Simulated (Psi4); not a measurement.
# MgNH2Cl (SMILES [NH2][Mg][Cl]), step by step

We compute a single-point energy (HF-3c/MINIX), then a transition-state search (HF-3c/MINIX) of MgNH2Cl. 

Program for the calculation: Psi4 1.11.

## Step 1: The molecule

MgNH2Cl: 5 atoms, total charge 0, spin state singlet. As SMILES, `[NH2][Mg][Cl]`. Geometry: relaxed at PBE0-D4/def2-TZVP.

Bond lengths: N1–Mg2 1.874 Å, Mg2–Cl3 2.184 Å, N1–H4 1.009 Å, N1–H5 1.009 Å. Angles: N1–Mg2–Cl3 180.0°, Mg2–N1–H4 126.3°, Mg2–N1–H5 126.3°, H4–N1–H5 107.3°.

## Step 2: The energy at HF-3c/MINIX (density fitting) (run 1)

The input, clh2mgn.inp:

```
memory 1.6 GB

molecule mol {
  0 1
  N     -0.617700     0.544600    -0.444600
  Mg     0.624500    -0.561800     0.418000
  Cl     2.072300    -1.850800     1.423300
  H     -0.787700     1.519100    -0.248100
  H     -1.241500     0.275300    -1.190000
  units angstrom
  symmetry c1
}


result, w = energy('hf-3c', return_wfn=True)
```

The run is started by

```console
$ psi4 clh2mgn.inp clh2mgn.out -n 1
```

clh2mgn.out:

```text
Psi4 1.11 release

   => Loading Basis Set <=

    Name: MINIX
    Role: ORBITAL
    Keyword: BASIS

   => HF3C: Empirical Dispersion <=

        s6 =       1.000000
        s8 =       0.877700
        a1 =       0.417100
        a2 =       2.914900

         ---------------------------------------------------------
                                   SCF
                              RHF Reference
                        1 Threads,   1525 MiB Core
         ---------------------------------------------------------

  ==> Geometry <==

    Molecular point group: c1
    Full point group: C1

    Geometry (in Angstrom), charge = 0, multiplicity = 1:

       Center              X                  Y                   Z               Mass
    ------------   -----------------  -----------------  -----------------  -----------------
         N           -1.641404869506     1.461743285803    -1.139811087054    14.003074004430
         MG          -0.399204869506     0.355343285803    -0.277211087054    23.985041697000
         CL           1.048595130494    -0.933656714197     0.728088912946    34.968852682000
         H           -1.811404869506     2.436243285803    -0.943311087054     1.007825032230
         H           -2.265204869506     1.192443285803    -1.885211087054     1.007825032230

  Running in c1 symmetry.

  Rotational constants: A =     12.67104  B =      0.08385  C =      0.08330 [cm^-1]
  Rotational constants: A = 379868.27535  B =   2513.75438  C =   2497.22916 [MHz]
  Nuclear repulsion =  105.039113346600317

  Charge       = 0
  Multiplicity = 1
  Electrons    = 38
  Nalpha       = 19
  Nbeta        = 19

  ==> Algorithm <==

  SCF Algorithm Type is DF.
  DIIS enabled.
  MOM disabled.
  Fractional occupation disabled.
  Guess Type is SAD.
  Energy threshold   = 1.00e-06
  Density threshold  = 1.00e-06
  Integral threshold = 1.00e-12

  ==> Primary Basis <==

  Basis Set: MINIX
    Blend: MINIX
    Number of shells: 16
    Number of basis functions: 30
    Number of Cartesian functions: 31
    Spherical Harmonics?: true
    Max angular momentum: 2

   => Loading Basis Set <=

    Name: (MINIX AUX)
    Role: JKFIT
    Keyword: DF_BASIS_SCF

  ==> Integral Setup <==

  DFHelper Memory: AOs need 0.003 GiB; user supplied 1.118 GiB.
  SCF_SUBTYPE=INCORE selected. In-core MEM_DF algorithm will be used.
  Using in-core AOs.

  ==> MemDFJK: Density-Fitted J/K Matrices <==

    J tasked:                   Yes
    K tasked:                   Yes
    wK tasked:                   No
    Memory [MiB]:              1144
    Algorithm:                 Core
    Schwarz Cutoff:           1E-12
    Mask sparsity (%):       3.5556
    Fitting Condition:        1E-10

   => Auxiliary Basis Set <=

  Basis Set: (MINIX AUX)
    Blend: DEF2-UNIVERSAL-JKFIT
    Number of shells: 109
    Number of basis functions: 353
    Number of Cartesian functions: 425
    Spherical Harmonics?: true
    Max angular momentum: 4

  Minimum eigenvalue in the overlap matrix is 2.5810820299E-01.
  Reciprocal condition number of the overlap matrix is 1.2121276946E-01.
    Using symmetric orthogonalization.

  ==> Pre-Iterations <==

  SCF Guess: Superposition of Atomic Densities via on-the-fly atomic UHF (no occupation information).

   -------------------------
    Irrep   Nso     Nmo
   -------------------------
     A         30      30
   -------------------------
    Total      30      30
   -------------------------

  ==> Iterations <==

                           Total Energy        Delta E     RMS |[F,P]|

   @DF-RHF iter SAD:  -709.45127259430785   -7.09451e+02   0.00000e+00
   @DF-RHF iter   1:  -711.02871382536375   -1.57744e+00   9.78270e-03 DIIS/ADIIS
   @DF-RHF iter   2:  -711.09217594094855   -6.34621e-02   3.21553e-03 DIIS/ADIIS
   @DF-RHF iter   3:  -711.09810382515877   -5.92788e-03   4.25569e-04 DIIS/ADIIS
   @DF-RHF iter   4:  -711.09836276520639   -2.58940e-04   9.99234e-05 DIIS
   @DF-RHF iter   5:  -711.09837951510110   -1.67499e-05   2.60245e-05 DIIS
   @DF-RHF iter   6:  -711.09838073590231   -1.22080e-06   5.70933e-06 DIIS
   @DF-RHF iter   7:  -711.09838079235033   -5.64480e-08   8.69628e-07 DIIS
  Energy and wave function converged.

  ==> Post-Iterations <==

    Orbital Energies [Eh]
    ---------------------

    Doubly Occupied:

       1A   -103.898956     2A    -48.808962     3A    -15.218337
       4A    -10.350251     5A     -7.781349     6A     -7.779347
       7A     -7.779326     8A     -3.807786     9A     -2.299682
      10A     -2.299316    11A     -2.298025    12A     -1.006749
      13A     -0.982710    14A     -0.551559    15A     -0.450372
      16A     -0.416303    17A     -0.392354    18A     -0.391857
      19A     -0.320791

    Virtual:

      20A      0.145258    21A      0.286161    22A      0.308823
      23A      0.649984    24A      0.798902    25A      0.811412
      26A      1.124150    27A      1.124513    28A      1.125244
      29A      1.125244    30A      1.190733

    Final Occupation by Irrep:
              A
    DOCC [    19 ]
    NA   [    19 ]
    NB   [    19 ]

  @DF-RHF Final Energy:  -711.09838079235033

   => Energetics <=

    Nuclear Repulsion Energy =            105.0391133466003168
    One-Electron Energy =               -1198.5807371955729650
    Two-Electron Energy =                 382.4563429294400976
    Total Energy =                       -711.0983807923503264

Computation Completed

Properties will be evaluated at   0.000000,   0.000000,   0.000000 [a0]

Properties computed using the SCF density matrix

 Multipole Moments:

 ------------------------------------------------------------------------------------
     Multipole            Electronic (a.u.)      Nuclear  (a.u.)        Total (a.u.)
 ------------------------------------------------------------------------------------

 L = 1.  Multiply by 2.5417464519 to convert [e a0] to [Debye]
 Dipole X            :          4.0063537           -4.7824906           -0.7761369
 Dipole Y            :         -3.5675160            4.2572598            0.6897438
 Dipole Z            :          2.7811158           -3.3187773           -0.5376615
 Magnitude           :                                                    1.1692797

 ------------------------------------------------------------------------------------

	total time  =          1 seconds =       0.02 minutes

    Psi4 run time: 0:00:01.60
```

Wall time 2.1 s (1 thread of AMD EPYC 9R45 (Zen 5), shared host); peak memory 0.2 GiB.

## Step 3: A saddle-point search at HF-3c/MINIX (density fitting, full hess every 0) (run 2)

The input, job.py:

```python
import psi4

psi4.set_memory(1600000000)
psi4.set_num_threads(1)
psi4.set_output_file('psi4.out', False)

molecule = psi4.geometry("""
0 1
N     -0.617700     0.544600    -0.444600
Mg     0.624500    -0.561800     0.418000
Cl     2.072300    -1.850800     1.423300
H     -0.449256     1.105990    -1.265350
H     -1.577987     0.690505    -0.172881
symmetry c1
""")

options = {'opt_type': 'ts', 'full_hess_every': 0, 'geom_maxiter': 40}
psi4.set_options(options)

energy_value, wavefunction = psi4.optimize('hf-3c', return_wfn=True)
print(f'hf-3c energy: {energy_value:.10f} Eh')
print(molecule.to_string(dtype='xyz', units='Angstrom'))
```

The run is started by

```console
$ python job.py
```

psi4.out:

```text
Psi4 1.11 release

gradient() will perform analytic gradient computation.

   => Loading Basis Set <=

    Name: MINIX
    Role: ORBITAL
    Keyword: BASIS

   => HF3C: Empirical Dispersion <=

        s6 =       1.000000
        s8 =       0.877700
        a1 =       0.417100
        a2 =       2.914900

         ---------------------------------------------------------
                                   SCF
                              RHF Reference
                        1 Threads,   1525 MiB Core
         ---------------------------------------------------------

  ==> Geometry <==

    Molecular point group: c1
    Full point group: C1

    Geometry (in Angstrom), charge = 0, multiplicity = 1:

       Center              X                  Y                   Z               Mass
    ------------   -----------------  -----------------  -----------------  -----------------
         N           -1.641431176625     1.461715123609    -1.139809326076    14.003074004430
         MG          -0.399231176625     0.355315123609    -0.277209326076    23.985041697000
         CL           1.048568823375    -0.933684876391     0.728090673924    34.968852682000
         H           -1.472987176625     2.023105123609    -1.960559326076     1.007825032230
         H           -2.601718176625     1.607620123609    -0.868090326076     1.007825032230

  Running in c1 symmetry.

  Rotational constants: A =     12.67103  B =      0.08385  C =      0.08330 [cm^-1]
  Rotational constants: A = 379867.81741  B =   2513.75439  C =   2497.22918 [MHz]
  Nuclear repulsion =  105.039111986691751

  Charge       = 0
  Multiplicity = 1
  Electrons    = 38
  Nalpha       = 19
  Nbeta        = 19

  ==> Algorithm <==

  SCF Algorithm Type is DF.
  DIIS enabled.
  MOM disabled.
  Fractional occupation disabled.
  Guess Type is SAD.
  Energy threshold   = 1.00e-08
  Density threshold  = 1.00e-08
  Integral threshold = 1.00e-12

[... 238 lines left out ...]
   @DF-RHF iter   5:  -711.09837951057534   -1.67499e-05   2.60246e-05 DIIS
[... 446 lines left out ...]
  @DF-RHF Final Energy:  -711.09838743432090
[... 329 lines left out ...]
	                                 ==> Convergence Check <==
[... 306 lines left out ...]
   @DF-RHF iter   2:  -711.05279090084946   -5.59957e-04   2.44153e-04 DIIS/ADIIS
[... 218 lines left out ...]
   @DF-RHF iter  10:  -711.06715166605682   -4.77485e-12   1.27362e-08 DIIS
[... 243 lines left out ...]
 Dipole X            :          4.5592003           -4.4118718            0.1473285
[... 378 lines left out ...]
   @DF-RHF iter   0:  -711.07730651584325   -7.11077e+02   2.78498e-03
[... 229 lines left out ...]
   @DF-RHF iter   9:  -711.08313556562450   -1.70530e-11   1.06573e-08 DIIS
[... 232 lines left out ...]
 Dipole Y            :         -2.2559887            3.1084531            0.8524644
[... 335 lines left out ...]
   @DF-RHF iter   5:  -711.09367416827718   -1.99053e-06   7.63824e-06 DIIS
[... 226 lines left out ...]
  @DF-RHF Final Energy:  -711.09667418835522
[... 319 lines left out ...]
	Measures of convergence in internal coordinates in au.
[... 294 lines left out ...]
   @DF-RHF iter   5:  -711.09896450243104   -2.98583e-08   4.77010e-07 DIIS
[... 229 lines left out ...]
    Two-Electron Energy =                 383.7437845257800291
[... 381 lines left out ...]
   @DF-RHF iter   3:  -711.09950126196929   -4.19539e-09   6.04324e-07 DIIS
[... 263 lines left out ...]
 Dipole Z            :          4.0168276           -4.8589533           -0.8421257
[... 72 lines left out ...]
	        --- Internal Coordinate Step in ANG or DEG, aJ/ANG or AJ/DEG ---
	-------------------------------------------------------------------------------
	           Coordinate      Previous         Force          Change          New
	           ----------      --------        ------          ------        ------
	               R(1,2)       1.82524        0.00210       -0.00002       1.82523
	               R(1,4)       1.00247       -0.00611        0.00008       1.00255
	               R(1,5)       1.00309       -0.00813        0.00001       1.00310
[... 12 lines of this table left out ...]
	             l(1,2,3)     180.00000       -0.00000       -0.00263     179.99737
	-------------------------------------------------------------------------------

	                                 ==> Convergence Check <==

	Measures of convergence in internal coordinates in au.

	Criteria marked as inactive (o), active & met (*), and active & unmet ( ).

	----------------------------------------------------------------------------------------------
	   Step    Total Energy     Delta E     Max Force     RMS Force      Max Disp      RMS Disp
	----------------------------------------------------------------------------------------------
	  Convergence Criteria     1.00e-06 *    3.00e-04 *             o    1.20e-03 *             o
	----------------------------------------------------------------------------------------------
	     3    -711.09950115    1.17e-07 *    9.86e-04      4.20e-04 o    6.95e-04 *    1.83e-04 o  ~
	----------------------------------------------------------------------------------------------

Next Geometry in Ang
	Fragment 1 (Ang)

	    N  -1.7712395148   0.1526439676  -1.6642831230
	   Mg  -0.4385149637   0.0487958114  -0.4214977896
	   Cl   1.1368297499  -0.1059298883   1.0747115854
	    H  -1.6614704813   0.0414150585  -2.6545827447
	    H  -2.7373285613   0.3479820843  -1.4779357162

    Structure for next step:
    Molecular point group: c1
    Full point group: C1

    Geometry (in Angstrom), charge = 0, multiplicity = 1:

    N           -1.771237041462     0.152696628498    -1.664307848884
    MG          -0.438512490317     0.048848472273    -0.421522515397
    CL           1.136832223206    -0.105877227402     1.074686859577
    H           -1.661468007986     0.041467719407    -2.654607470541
    H           -2.737326087994     0.348034745244    -1.477960442089

PsiException: Could not converge geometry optimization in 40 iterations.

[set-up sections that repeat, and orbital energies of the middle runs, are left out above]
```

The script printed:

```text
Warning: used thermodynamics relations inappropriate for low-frequency modes: ['184.4309' '186.5645' '404.9978' '559.0669']
Interior angle of 179.7 for bend B((1, 0, 3)) can't work in good torsion
Interior angle of 179.0 for bend B((2, 1, 0)) can't work in good torsion
Traceback (most recent call last):
  File "job.py", line 20, in <module>
    energy_value, wavefunction = psi4.optimize('hf-3c', return_wfn=True)
psi4.driver.p4util.exceptions.OptimizationConvergenceError: Could not converge geometry optimization in 40 iterations.
```

It took 14 s on 1 thread of AMD EPYC 9R45 (Zen 5), shared host; peak memory 0.27 GiB.

The run stopped without converging.

## Step 4: Results

| quantity | value |
| --- | --- |
| run 1, HF-3c/MINIX: total energy | -711.09838 Eh |
| run 1, HF-3c/MINIX: dipole moment | 2.97 D |
| run 1, HF-3c/MINIX: HOMO energy | -8.73 eV |
| run 1, HF-3c/MINIX: LUMO energy | 3.95 eV |
| run 1, HF-3c/MINIX: HOMO–LUMO gap | 12.68 eV |
| run 2, HF-3c/MINIX | no result (not converged) |

1 of the 2 runs did not end normally.
